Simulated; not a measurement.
# What each rung costs, and what it gives

Saddle point of CH$_{4}$FNOS, closed shell (CH₃NOS ([NH2][C]([O])[SH]) + HF → CH₃NOS ([NH2][C]([OH])[S]) + HF; bonds formed: H1–F7, O5–H6; bonds broken: H1–S2, H6–F7), PBE0-D4/def2-TZVP structure:

```xyz
9
angstrom
H -1.8461 -0.1977 0.5077
S -1.2080 1.0680 -0.0261
C 0.2664 0.1822 -0.1193
N 1.3637 0.7878 -0.5672
O 0.3618 -1.0347 0.2216
H -0.6719 -1.3887 0.5789
F -1.8286 -1.4335 0.8735
H 1.3405 1.7501 -0.8494
H 2.2222 0.2665 -0.6197
```

Barriers are electronic and count from the start structure reached by relaxing down the imaginary mode.

Basis: as named in each row; cores frozen in the correlated methods. B3LYP uses VWN-RPA correlation. Extrapolation: Hartree–Fock as exp(−7.88 √X), correlation as X^−2.97.

Times are rough, for one single point on 4 threads of a shared host (Arm Neoverse V1).

The estimate by CCSD(T) at an estimated basis limit (MP2 extrapolated from triple and quadruple zeta, plus CCSD(T) − MP2 in triple zeta) is 11.26 kcal/mol.

```json
{"method": "HF", "basis": "STO-3G", "time (s)": "under 1", "barrier (kcal/mol)": "13.48", "method less estimate": "2.21"}
{"method": "PBE-D4", "basis": "STO-3G", "time (s)": "under 1", "barrier (kcal/mol)": "-25.99", "method less estimate": "-37.25"}
{"method": "SPW92", "basis": "def2-SVP", "time (s)": "under 1", "barrier (kcal/mol)": "-4.77", "method less estimate": "-16.03"}
{"method": "B3LYP-D4", "basis": "6-31G", "time (s)": "under 1", "barrier (kcal/mol)": "2.67", "method less estimate": "-8.59"}
{"method": "PBE-D4", "basis": "def2-SVP", "time (s)": "under 1", "barrier (kcal/mol)": "2.30", "method less estimate": "-8.96"}
{"method": "PBE0-D4", "basis": "def2-SVP", "time (s)": "1", "barrier (kcal/mol)": "5.58", "method less estimate": "-5.68"}
{"method": "SPW92", "basis": "def2-TZVPP", "time (s)": "2", "barrier (kcal/mol)": "-2.40", "method less estimate": "-13.66"}
{"method": "B3LYP-D4", "basis": "def2-TZVPP", "time (s)": "2", "barrier (kcal/mol)": "9.25", "method less estimate": "-2.01"}
{"method": "BHLYP-D4", "basis": "def2-TZVPP", "time (s)": "2", "barrier (kcal/mol)": "12.58", "method less estimate": "1.32"}
{"method": "PBE-D4", "basis": "def2-TZVPP", "time (s)": "2", "barrier (kcal/mol)": "4.44", "method less estimate": "-6.82"}
{"method": "PBE0-D4", "basis": "def2-TZVPP", "time (s)": "2", "barrier (kcal/mol)": "7.17", "method less estimate": "-4.09"}
{"method": "CAM-B3LYP-D4", "basis": "def2-TZVPP", "time (s)": "3", "barrier (kcal/mol)": "9.02", "method less estimate": "-2.24"}
{"method": "BLYP-D4", "basis": "def2-TZVPP", "time (s)": "3", "barrier (kcal/mol)": "7.52", "method less estimate": "-3.74"}
{"method": "wB97M-V", "basis": "def2-SVP", "time (s)": "4", "barrier (kcal/mol)": "7.74", "method less estimate": "-3.52"}
{"method": "r2SCAN0-D4", "basis": "def2-TZVPP", "time (s)": "4", "barrier (kcal/mol)": "7.90", "method less estimate": "-3.37"}
{"method": "CCSD(T)", "basis": "def2-SVP", "time (s)": "4", "barrier (kcal/mol)": "13.01", "method less estimate": "1.75"}
{"method": "r2SCAN-D4", "basis": "def2-TZVPP", "time (s)": "5", "barrier (kcal/mol)": "5.73", "method less estimate": "-5.53"}
{"method": "PBE-QIDH", "basis": "def2-TZVPP", "time (s)": "5", "barrier (kcal/mol)": "9.22", "method less estimate": "-2.04"}
{"method": "B2PLYP", "basis": "def2-TZVPP", "time (s)": "5", "barrier (kcal/mol)": "10.07", "method less estimate": "-1.19"}
{"method": "RPA on PBE", "basis": "def2-TZVPP", "time (s)": "5", "barrier (kcal/mol)": "10.74", "method less estimate": "-0.52"}
{"method": "wB97X-V", "basis": "def2-TZVPP", "time (s)": "6", "barrier (kcal/mol)": "9.80", "method less estimate": "-1.46"}
{"method": "B97M-V", "basis": "def2-TZVPP", "time (s)": "8", "barrier (kcal/mol)": "10.25", "method less estimate": "-1.01"}
{"method": "wB97M-V", "basis": "def2-TZVPP", "time (s)": "8", "barrier (kcal/mol)": "9.82", "method less estimate": "-1.44"}
{"method": "MP2", "basis": "def2-QZVPP", "time (s)": "19", "barrier (kcal/mol)": "9.96", "method less estimate": "-1.30"}
{"method": "CCSD(T)", "basis": "def2-TZVPP", "time (s)": "140", "barrier (kcal/mol)": "11.28", "method less estimate": "0.02"}
```

All methods are single points on the PBE0-D4 structures; a negative value means that the method puts the saddle structure below the start.

The T1 diagnostic stays at or below 0.016.

Labels in which every atom is bracketed show which atoms are joined, not bond orders.
